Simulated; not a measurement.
What a trial cell of IrRh₃ relaxes into

Method: DFT PBE, scalar-relativistic, plane waves, PAW. Cutoff 420 eV, Γ-centred k mesh, Gaussian smearing, no spin polarisation in the final step.

IrRh₃ was placed on the BiF3 (D0_3) structure type (Fm-3m, No. 225), with Ir in place of Bi, Rh in place of F, at a guessed volume.

```xyz
4
Lattice="0.0000 3.0974 3.0974 3.0974 0.0000 3.0974 3.0974 3.0974 0.0000" Properties=species:S:1:pos:R:3 pbc="T T T"
Ir    0.0000    0.0000    0.0000
Rh    3.0974    3.0974    3.0974
Rh    1.5487    1.5487    1.5487
Rh    4.6461    4.6461    4.6461
```

Steps on the 6×6×6 mesh (4 atoms). 4 of 4 steps are shown, and the free energy counts from the last. Trial steps that were taken back and renewals of the plane-wave basis can be among the rows.

| step | ΔF (meV/atom) | V (Å³/atom) | P (GPa) |
| --- | --- | --- | --- |
| 1 | 4.0 | 14.86 | -4.54 |
| 2 | 7.3 | 14.22 | 6.86 |
| 3 | -0.1 | 14.60 | -0.25 |
| 4 | 0.0 | 14.60 | -0.24 |

A final relaxation ran on a 14×14×14 mesh. The relaxed crystal, Fm-3m (No. 225):

```
Ir Rh
1.0
     0.00000    3.07730    3.07730
     3.07730    0.00000    3.07730
     3.07730    3.07730    0.00000
Ir Rh
1 3
Direct
  0.00000 0.00000 0.00000
  0.50000 0.50000 0.50000
  0.25000 0.25000 0.25000
  0.75000 0.75000 0.75000
```

| Item | Value |
| --- | --- |
| Volume per atom | 14.57 Å³ |
| Density | 14.27 g/cm³ |
| Energy over the elements | 0.39 eV/atom |
| Gap on the 14×14×14 mesh | 0 eV (a metal) |

Energies over the elements count from the elements' standard structures at the same level, with no empirical corrections.

The final run used a 14×14×14 mesh on its 4-atom cell and 0.10 eV smearing. The k mesh leaves about 4 meV/atom of noise in metals. Spin–orbit coupling is left out.

A structure relaxed within its symmetry needn't be a true minimum.

Cost: 3 runs of about 1.1 core-minutes in all, on Intel Xeon Platinum 8259CL (Skylake/Cascade Lake) (shared hosts).